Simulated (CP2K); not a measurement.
# C4H11N (butylamine): GFN1-xTB, part 2 of 2

CP2K 2026.2. The steps go on from the part before.

### 3 The doublet cation, same level

File run.inp:

```
&GLOBAL
  PROJECT run
  RUN_TYPE ENERGY
  PRINT_LEVEL MEDIUM
&END GLOBAL

&FORCE_EVAL
  METHOD Quickstep
  &DFT
    CHARGE 1
    MULTIPLICITY 2
    LSD T
    &QS
      METHOD XTB
      EPS_DEFAULT 1.0E-10
      &XTB
        GFN_TYPE TBLITE
        &TBLITE
          METHOD GFN1
        &END TBLITE
        CHECK_ATOMIC_CHARGES F
      &END XTB
    &END QS
    &POISSON
      PERIODIC NONE
      POISSON_SOLVER ANALYTIC
    &END POISSON
    &SCF
      SCF_GUESS ATOMIC
      EPS_SCF 1.0E-06
      MAX_SCF 150
      ADDED_MOS 2
      &DIAGONALIZATION
        ALGORITHM STANDARD
      &END DIAGONALIZATION
      &MIXING
        METHOD DIRECT_P_MIXING
        ALPHA 0.4
      &END MIXING
      &SMEAR ON
        METHOD FERMI_DIRAC
        ELECTRONIC_TEMPERATURE [K] 300
      &END SMEAR
    &END SCF
    &PRINT
      &MOMENTS
        PERIODIC F
        REFERENCE COM
        MAX_MOMENT 1
      &END MOMENTS
      &MO ON
        ENERGIES T
        OCCUPATION_NUMBERS T
        NDIGITS 6
        &EACH
          QS_SCF 0
        &END EACH
        ADD_LAST NUMERIC
      &END MO
      &HIRSHFELD OFF
      &END HIRSHFELD
    &END PRINT
  &END DFT
  &SUBSYS
    &CELL
      ABC [angstrom] 16.8 15.1 16
      PERIODIC NONE
    &END CELL
    &COORD
      C     -1.250500     0.067600     1.444100
      C     -0.876000     0.855300     0.200000
      C     -0.381200    -0.013100    -0.950000
      C      0.882300    -0.804400    -0.651300
      N      1.974000     0.078300    -0.267700
      H     -0.379200    -0.422200     1.884700
      H     -1.991200    -0.705900     1.217800
      H     -1.676900     0.720300     2.209400
      H     -0.101800     1.584200     0.454000
      H     -1.744800     1.425500    -0.145100
      H     -0.198700     0.621000    -1.826900
      H     -1.166700    -0.718700    -1.245200
      H      0.698100    -1.488300     0.183000
      H      1.111700    -1.436300    -1.523600
      H      2.799400    -0.453500    -0.024300
      H      2.228300     0.680500    -1.042000
    &END COORD
    &TOPOLOGY
      &CENTER_COORDINATES
      &END CENTER_COORDINATES
    &END TOPOLOGY
  &END SUBSYS
&END FORCE_EVAL
```

Launch:

```
$ OMP_NUM_THREADS=1 cp2k.psmp run.inp > run.out
```

Log:

```text
CP2K| version string:                                       CP2K version 2026.2
 CP2K| Input file name                                                   run.inp

 GLOBAL| Basis set file name                                           BASIS_SET
 GLOBAL| Potential file name                                           POTENTIAL
 GLOBAL| Coordinate file name                                      __STD_INPUT__
 GLOBAL| Method name                                                        CP2K
 GLOBAL| Project name                                                        run
 GLOBAL| Run type                                                         ENERGY
 GLOBAL| FFT library                                                       FFTW3
 GLOBAL| Diagonalization library                                       ScaLAPACK
 GLOBAL| Global print level                                               MEDIUM
 GLOBAL| Total number of message passing processes                             1
 GLOBAL| Number of threads for this process                                    1
 GLOBAL| CPU model name                                                  UNKNOWN

 CELL| Volume [angstrom^3]:                                          4058.880000
 CELL| Vector a [angstrom]:      16.800     0.000     0.000   |a| =    16.800000
 CELL| Vector b [angstrom]:       0.000    15.100     0.000   |b| =    15.100000
 CELL| Vector c [angstrom]:       0.000     0.000    16.000   |c| =    16.000000
 CELL| Angle (b,c), alpha [degree]:                                    90.000000
 CELL| Angle (a,c), beta  [degree]:                                    90.000000
 CELL| Angle (a,b), gamma [degree]:                                    90.000000
 CELL| Numerically orthorhombic:                                             YES
 CELL| Periodicity                                                          NONE

 GENERATE|  Preliminary Number of Bonds generated:                             0
 GENERATE|  Achieved consistency in connectivity generation.

                  #####   #####        #     #   #     #       #
                 #     # #     #      #    ##### #     #   # #####  ####
                 #     # #           #       #   ###   #       #   #    #
                 #     #  #####     #        #   #  #  #   #   #   ######
                 #   # #       #   #         #   #   # #   #   #   #
                 #    #  #     #  #          #   #  #  # # #   #    #   #
                  #### #  #####  #           #   ###   ##  #   #     ###

                                   GFN1-xTB
                                 Version 0.0

 xTB| Parameter file                                             xTB1_parameters
 xTB| Basis expansion STO-NG                                                   6
 xTB| Basis expansion STO-NG for Hydrogen                                      4
 xTB| Repulsive pair potential accuracy                               0.1000E-09
 xTB| Repulsive enhancement factor                                      0.000000
 xTB| Halogen interaction potential                                            T
 xTB| Halogen interaction potential cutoff radius                         20.000
 xTB| Nonbonded interactions                                                   F
 xTB| vdW potential type:                                              DFTD3(BJ)
 xTB| D3 Dispersion: Parameter                                         dftd3.dat
 xTB| Huckel constants ks kp kd                        1.850     2.250     2.000
 xTB| Huckel constants ksp k2sh                                  2.080     2.850
 xTB| Mataga-Nishimoto exponent                                            2.000
 xTB| Repulsion potential exponent                                         1.500
 xTB| Coordination number scaling kcn(s) kcn(p) kc     0.006    -0.003    -0.005
 xTB| Electronegativity scaling                                           -0.007
 xTB| Halogen potential scaling kxr kx2                          1.300     0.440
 xTB| SCC mixer:                                                       AUTO
 xTB| tblite accuracy:                                                 1.000E+00
 xTB| tblite SCC mixer damping:                                            0.400
 xTB| tblite SCC mixer iterations:                                           250
 xTB| tblite SCC mixer memory:                                               250
 xTB| tblite SCC mixer solver:                                         GVD
 xTB| tblite SCC mixer omega0:                                         1.000E-02
 xTB| tblite SCC mixer min weight:                                     1.000E+00
 xTB| tblite SCC mixer max weight:                                     1.000E+05
 xTB| tblite SCC mixer weight factor:                                  1.000E-02

 ATOMIC KIND INFORMATION

  1. Atomic kind: C                                     Number of atoms:       4

     Orbital Basis Set                                                 C _STO-6G

       Number of orbital shell sets:                                           2
       Number of orbital shells:                                               2
       Number of primitive Cartesian functions:                               12
       Number of Cartesian basis functions:                                    4
       Number of spherical basis functions:                                    4
       Norm type:                                                              3

     AE Potential information for                                         Carbon
       Gaussian exponent of the core charge distribution:               3.373250
       Electronic configuration (s p d ...):                       2   2   0   0

[... 100 lines left out ...]
 Number of electrons:                                                         15
 Number of occupied orbitals:                                                 15
 Number of molecular orbitals:                                                17

 Number of orbital functions:                                                 42
 Number of independent orbital functions:                                     42

 SCF WAVEFUNCTION OPTIMIZATION

  Step     Update method      Time    Convergence         Total energy    Change
  ------------------------------------------------------------------------------
     1 TBLite/Diag 0.40E+00    0.0     0.18718212       -16.9197166557 -1.69E+01
     2 TBLite/Diag 0.40E+00    0.0     0.44039111       -17.0101170662 -9.04E-02
     3 TBLite/Diag 0.40E+00    0.0     0.08433289       -17.0548824941 -4.48E-02
     4 TBLite/Diag 0.40E+00    0.0     0.34645174       -17.0183657611  3.65E-02
     5 TBLite/Diag 0.40E+00    0.0     0.23879134       -17.0729604591 -5.46E-02
     6 TBLite/Diag 0.40E+00    0.0     0.00257046       -17.0730313451 -7.09E-05
     7 TBLite/Diag 0.40E+00    0.0     0.05713621       -17.0718144549  1.22E-03
     8 TBLite/Diag 0.40E+00    0.0     0.04661720       -17.0734220023 -1.61E-03
     9 TBLite/Diag 0.40E+00    0.0     0.00620263       -17.0734777014 -5.57E-05
    10 TBLite/Diag 0.40E+00    0.0     0.00299704       -17.0734721891  5.51E-06
    11 TBLite/Diag 0.40E+00    0.0     0.00093071       -17.0734765455 -4.36E-06
    12 TBLite/Diag 0.40E+00    0.0     0.00084679       -17.0734788861 -2.34E-06
    13 TBLite/Diag 0.40E+00    0.0     0.00101310       -17.0734796454 -7.59E-07
    14 TBLite/Diag 0.40E+00    0.0     0.00007506       -17.0734796698 -2.45E-08
    15 TBLite/Diag 0.40E+00    0.0     0.00008784       -17.0734796792 -9.38E-09
    16 TBLite/Diag 0.40E+00    0.0     0.00000342       -17.0734796793 -1.24E-10
    17 TBLite/Diag 0.40E+00    0.0     0.00001889       -17.0734796793 -1.39E-11
    18 TBLite/Diag 0.40E+00    0.0     0.00001156       -17.0734796794 -1.04E-10
    19 TBLite/Diag 0.40E+00    0.0     0.00000017       -17.0734796794  4.41E-13

  *** SCF run converged in    19 steps ***

  Core Hamiltonian energy:                                    -17.40056454115254
  Repulsive potential energy:                                   0.22928523936034
  Electrostatic energy:                                         0.10795682085181
  Self-consistent dispersion energy:                            0.00000000000000
  Non-self consistent dispersion energy:                       -0.00527039173554
  Correction for halogen bonding:                               0.00000000000000
  Electronic entropic energy:                                  -0.00032344676542
  Fermi energy:                                                -0.64828014899871

  Total energy:                                               -17.07347967944906
  Total energy (extrapolated to T->0):                        -17.07331795606635

 MULLIKEN POPULATION ANALYSIS

 # Atom  Element  Kind  Atomic population (alpha,beta)   Net charge  Spin moment
      1   C          1           2.065535     2.012850    -0.078385     0.052686
      2   C          1           2.058057     1.955857    -0.013915     0.102200
      3   C          1           2.061156     1.976797    -0.037953     0.084359
[... 12 lines of this table left out ...]
     16   H          3           0.357498     0.375334     0.267168    -0.017837
 # Total charge and spin        15.997683    15.002317     1.000000

 TB_DIPOLE| Dipole type                                             non-periodic
 TB_DIPOLE| Ref. Point [Bohr]      15.30906422      14.23282989      14.67649139
 TB_DIPOLE| Moment [a.u.]           1.03919429      -0.34257091      -0.51789249
 TB_DIPOLE| Moment [Debye]          2.64136817      -0.87072832      -1.31635128
 TB_DIPOLE| Derivative [a.u.]       0.00000000       0.00000000       0.00000000

 MO| ALPHA EIGENVALUES AND OCCUPATION NUMBERS
 MO|
 MO|  Index      Eigenvalue [a.u.]        Eigenvalue [eV]             Occupation
 MO|      1              -1.014594             -27.608515               1.000000
 MO|      2              -0.870085             -23.676204               1.000000
 MO|      3              -0.841311             -22.893232               1.000000
[... 38 lines of this table left out ...]
 MO|     42               0.304138               8.276018               0.000000
 MO| Sum:                                                              15.997683
 MO| E(Fermi):           -0.648280 a.u.        -17.640600 eV

 MO| BETA EIGENVALUES AND OCCUPATION NUMBERS
 MO|
 MO|  Index      Eigenvalue [a.u.]        Eigenvalue [eV]             Occupation
 MO|      1              -0.993305             -27.029206               1.000000
 MO|      2              -0.864352             -23.520226               1.000000
 MO|      3              -0.835859             -22.744890               1.000000
[... 13 lines of this table left out ...]
 MO|     17              -0.337006              -9.170412               0.000000
 MO| Sum:                                                              15.002317
 MO| E(Fermi):           -0.648280 a.u.        -17.640600 eV

 ENERGY| Total FORCE_EVAL ( QS ) energy [hartree]            -17.073479679449058

 MEMORY| Estimated peak process memory [MiB]                                 144

 -------------------------------------------------------------------------------
 ----                             MULTIGRID INFO                            ----
 -------------------------------------------------------------------------------
 total grid count     :          1260              cutoff [a.u.]            1.00

 -------------------------------------------------------------------------------
 -                                                                             -
 -                                T I M I N G                                  -
 -                                                                             -
 -------------------------------------------------------------------------------
 SUBROUTINE                       CALLS  ASD         SELF TIME        TOTAL TIME
                                MAXIMUM       AVERAGE  MAXIMUM  AVERAGE  MAXIMUM
 CP2K                                 1  1.0    0.002    0.002    0.061    0.061
 qs_energies                          1  2.0    0.000    0.000    0.054    0.054
 scf_env_do_scf                       1  3.0    0.000    0.000    0.050    0.050
 scf_env_do_scf_inner_loop           19  4.0    0.002    0.002    0.050    0.050
 qs_scf_new_mos                      19  5.0    0.000    0.000    0.042    0.042
 calculate_dm_sparse                 40  6.0    0.000    0.000    0.021    0.021
 cp_dbcsr_plus_fm_fm_t               40  7.0    0.000    0.000    0.020    0.020
 dbcsr_multiply_generic              40  8.0    0.001    0.001    0.015    0.015
 copy_dbcsr_to_fm                    76  6.4    0.000    0.000    0.010    0.010
 eigensolver                         39  6.0    0.001    0.001    0.009    0.009
 dbcsr_complete_redistribute        155  8.2    0.006    0.006    0.009    0.009
 qs_diis_b_step                      18  6.0    0.000    0.000    0.008    0.008
 make_m2s                            80  9.0    0.000    0.000    0.008    0.008
 cp_fm_syevd                         39  7.0    0.007    0.007    0.007    0.007
 copy_fm_to_dbcsr                    79  8.0    0.000    0.000    0.004    0.004
 -------------------------------------------------------------------------------

 -------------------------------------------------------------------------------
```

Run time: 0.24 s. Hardware: 1 thread of Arm Neoverse V2, shared host.

### 4 Results

What follows sums up all 2 parts.

Level: GFN1-xTB.

```
                                                 quantity         value
                             singlet C4H11N: total energy  -17.60452 Eh
singlet C4H11N: dipole moment (from atomic charges alone)        0.82 D
                              singlet C4H11N: HOMO energy     -10.86 eV
                              singlet C4H11N: LUMO energy      -3.43 eV
                            singlet C4H11N: HOMO–LUMO gap       7.43 eV
                             doublet cation: total energy  -17.07348 Eh
       doublet cation: HOMO energy (highest over α and β)     -17.72 eV
        doublet cation: LUMO energy (lowest over α and β)     -17.56 eV
       vertical ionisation energy (to the doublet cation)     14.450 eV
```

**Reading.** The vertical ionisation energy comes to 14.45 eV (333 kcal/mol). xTB total energies overstate such differences by several eV unless an empirical shift is taken off; none is applied here. The dipole (singlet C4H11N) comes from point charges on the atoms alone, without atomic dipoles, so it is partial.
